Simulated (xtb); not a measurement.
xtb input (GFN1-xTB):

```bash
xtb mol.xyz --gfn 1 --opt tight --chrg 0 --uhf 0
```
mol.xyz:
```
10

O      0.00640950     0.00082813     1.39432741
C      0.00085310     0.00011022     0.18558322
C     -0.00523531     1.28535289    -0.61238490
C     -0.00038784    -1.28607943    -0.61087992
H      0.00270891     2.14131370     0.05812234
H     -0.00216275    -2.14124313     0.06068828
H     -0.88988472     1.32626971    -1.25304413
H      0.86529604     1.32407970    -1.27214134
H      0.87833452    -1.32776204    -1.25959603
H     -0.87694764    -1.32558514    -1.26255881
```

End of the output:

```

 dipole moment from electron density (au)
     X       Y       Z
  -0.0073  -0.0009  -1.5830  total (Debye):    4.024

           -------------------------------------------------
          |                Geometry Summary                 |
           -------------------------------------------------

      molecular mass/u    :       58.0792571
   center of mass at/Å    :        0.0003812       0.0000493       0.0829343
  moments of inertia/u·Å² :        0.4977492E+02   0.5832212E+02   0.1018159E+03
rotational constants/cm⁻¹ :        0.3386773E+00   0.2890435E+00   0.1655698E+00

 * 7 selected distances

     #   Z          #   Z                                           value/Å
     1   8 O        2   6 C                                       1.1997140 (max)
     3   6 C        5   1 H                                       1.0880260 (min)
     4   6 C        6   1 H                                       1.0880260
     3   6 C        7   1 H                                       1.0892383
     3   6 C        8   1 H                                       1.0891898
     4   6 C        9   1 H                                       1.0892383
     4   6 C       10   1 H                                       1.0891898

 * 2 distinct bonds (by element types)

   Z      Z             #   av. dist./Å        max./Å        min./Å
   1 H    6 C           6     1.0888180     1.0892383     1.0880260
   6 C    8 O           1     1.1997140     1.1997140     1.1997140

optimized geometry written to: xtbopt.xyz

           -------------------------------------------------
          | TOTAL ENERGY              -14.273989318292 Eh   |
          | GRADIENT NORM               0.000059399788 Eh/α |
          | HOMO-LUMO GAP               4.572992473761 eV   |
           -------------------------------------------------

------------------------------------------------------------------------
------------------------------------------------------------------------
Note: The following floating-point exceptions are signalling: IEEE_DENORMAL
normal termination of xtb
 total:
 SCF:
 ANC optimizer:
```
